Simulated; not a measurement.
Relaxed structures of C₂H₃NS, closed shell (PBE0-D4/def2-TZVP; forces vanish, vibrations not checked; lower isomers may exist, and structures with a doubtful reference or unclear bonds are left out; Å). Basis: def2-TZVPP; cores frozen in the correlated methods.

Rank them by CCSD(T) energy, lowest first, and give each one's height above the lowest. Links in brackets join atoms within 1.22 times the sum of their covalent radii (1.1 for two metals). (An estimate is asked for; the value comes from the calculation.)
A.
C₂H₃NS (N=C=CS)
```
7
angstrom
N -0.0973 1.0517 0.9695
C 0.0453 0.0283 0.3338
C 0.2725 -1.0119 -0.4309
S -0.8099 -1.3460 -1.7776
H 1.0689 -1.7012 -0.1790
H -0.7363 1.0277 1.7604
H -0.0464 -0.8484 -2.7695
```
B.
C₂H₃NS (C#CSN)
```
7
angstrom
N -0.1323 1.0058 1.2203
C -0.2415 -1.0745 -1.8184
C 0.1720 -0.7029 -0.7484
S 0.8460 -0.2872 0.7314
H 0.3966 1.8619 1.3048
H -0.6307 0.7942 2.0727
H -0.6157 -1.3933 -2.7623
```
C.
C₂H₃NS (NC#CS)
```
7
angstrom
N -0.0070 0.9885 1.3618
C -0.1052 0.2797 0.2428
C -0.2103 -0.3561 -0.7833
S -0.5480 -1.0769 -2.2481
H 0.7613 1.6332 1.4510
H -0.3010 0.5595 2.2241
H 0.4101 -2.0277 -2.2484
```

The calculation gives: A (0.0 kJ/mol), C (48.9 kJ/mol), B (85.5 kJ/mol). Heights count from the lowest.

T1 diagnostic: at most 0.015.

For scale, one of the runs: CCSD(T)/def2-TZVPP, 177 basis functions, launched by `dft run in.yaml --threads 2 --pin off --events-out ev --progress --plain --max-ram 4352MiB`. Hardware: 2 CPU threads of an Arm Neoverse V2, shared host. Wall time 35 s; peak host memory 1.6 GiB.
